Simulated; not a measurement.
System: C₃H₄, charge 0, singlet. C3H4 (SMILES C1C=C1).
B3LYP-D3(BJ)/def2-TZVP minimum from the program:
```
C
H 1 1.0889
H 1 1.0889 2 113.66
C 1 1.5050 2 119.64 3 -150.54
C 4 1.2868 1 64.69 2 -105.61
H 4 1.0750 5 149.73 1 180.00
H 5 1.0750 4 149.73 6 0.00
```
Charge 0, spin multiplicity 1.

Total energies in hartree. Open shells are spin-unrestricted; no spin-orbit coupling. Correlated methods leave the cores frozen. No relativity. Where a partner has so few electrons that a lower coupled-cluster level is exact, that level stands in.

```tsv
species	HF/cc-pVTZ	CCSD(T)/cc-pVTZ	HF/cc-pVQZ	CCSD(T)/cc-pVQZ	CCSD(T)/cc-pVDZ	CCSDT(Q)/cc-pVDZ
1: C3H4 (SMILES C1=CC1)	-115.86553	-116.39771	-115.87301	-116.43128	-116.27859	-116.28030
2: C (triplet)	-37.69157	-37.78076	-37.69331	-37.78654	-37.76038	-37.76071
3: H (doublet)	-0.49981	-0.49981	-0.49995	-0.49995	-0.49928	-0.49928
```

Task: Work out the enthalpy of formation at 298 K (by atomisation, with harmonic B3LYP-D3(BJ) thermal terms and the atoms' measured values of the G2/97 table; no spin-orbit terms) in kcal/mol: take Hartree-Fock from cc-pVQZ, extrapolate the CCSD(T) correlation energy as X^-3 (X = 3, 4), and add CCSDT(Q) - CCSD(T) in cc-pVDZ. The further terms named in the bracket sum to +1.19426 hartree. 1 hartree = 627.51 kcal/mol.

Result: 
Species 1: correlation (64·(-0.55827) - 27·(-0.53218))/37 = -0.57731; step -0.00171; E1 = -115.87301 + (-0.57731) + (-0.00171) = -116.45203
Species 2: correlation (64·(-0.09323) - 27·(-0.08919))/37 = -0.09618; step -0.00033; E2 = -37.69331 + (-0.09618) + (-0.00033) = -37.78982
Species 3: correlation (64·(0.00000) - 27·(0.00000))/37 = 0.00000; step +0.00000; E3 = -0.49995 + (0.00000) + (+0.00000) = -0.49995
+1·E1 -3·E2 -4·E3 +1.19426 = 0.11149 hartree = 70.0 kcal/mol. Measured: 67.9 kcal/mol, 283.9 kJ/mol (Active Thermochemical Tables 1.112 (ions: stationary electron), as tabulated in the package chemicals); atomic spin-orbit terms, which the calculations lack, would raise the computed values. The composite differs from it by +2.1 kcal/mol; core, relativistic and spin-orbit terms are not in it.
